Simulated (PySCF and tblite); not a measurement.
Computed ¹H and ¹³C shifts (ppm) of 4 molecules with 2 carbons each, averaged over conformers at 298.15 K: GIAO WP04/pcSseg-2 on PBE0-D3(BJ)/def2-SVP geometries, unscaled, against TMS (¹H), TMS (¹³C) at the same level; H on other atoms than carbon is left out (PySCF, tblite).

P. ¹H: 2.01 (3H) ¹³C: 180.7 (1C), 21.9 (1C)
Q. ¹H: 1.01 (3H), 1.00 (2H) ¹³C: 10.9 (1C), 8.6 (1C)
R. ¹H: 4.32 (2H), 3.34 (2H) ¹³C: 88.2 (1C), 44.9 (1C)
S. ¹H: 5.86 (1H), 4.28 (2H) ¹³C: 123.0 (1C), 86.4 (1C)

The molecules:
1. Ethane, 1,1,2-trifluoro, C2H3F3, SMILES FCC(F)F
2. BrCH2CH2F, C₂H₄BrF, SMILES FCCBr
3. acetic acid, C2H4O2, SMILES CC(=O)O
4. C2H5BF2, SMILES CCB(F)F

(1) Which spectrum belongs to which molecule?

Unscaled shifts at such levels can be off by 15 ppm or more for ¹³C and 0.8 ppm for ¹H.

For scale, the study of FCC(F)F took 44 s on 1 thread of Arm Neoverse V2, on a host shared with other jobs (rough), launched as `OMP_NUM_THREADS=1 python ens_run.py task.json out`.

Answers

(1) P is 3; Q is 4; R is 2; S is 1.

Assigned:
1. [F:1][CH2:2][CH:3]([F:4])[F:5]: ¹³C: 123.0 (C3), 86.4 (C2) ppm.
2. [F:1][CH2:2][CH2:3][Br:4]: ¹³C: 88.2 (C2), 44.9 (C3) ppm.
3. [CH3:1][C:2](=[O:3])[OH:4]: ¹³C: 180.7 (C2), 21.9 (C1) ppm.
4. [CH3:1][CH2:2][B:3]([F:4])[F:5]: ¹³C: 10.9 (C1), 8.6 (C2) ppm.
